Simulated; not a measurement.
## Volume per atom (Å³) in related cells

A. Sc (hcp, P6₃/mmc)
B. La (hcp, P6₃/mmc; a hypothetical two-atom cell, as La is double hcp at room temperature)
C. Lu (hcp, P6₃/mmc)

Computed with an electronic-structure code (plane waves, PAW), the program's default PAW set. Each column's cells are at rest at that level. No structure search was made; lower ones may exist.

| system | PBE | r2SCAN (own geometry) |
|---|---|---|
| A | 24.71 | 24.99 |
| B | 37.81 | 38.17 |
| C | 29.19 | 29.09 |

With PBE the value is lowest for A and highest for B. With r2SCAN (own geometry) the value is lowest for A and highest for B.

The program is a first-principles code.
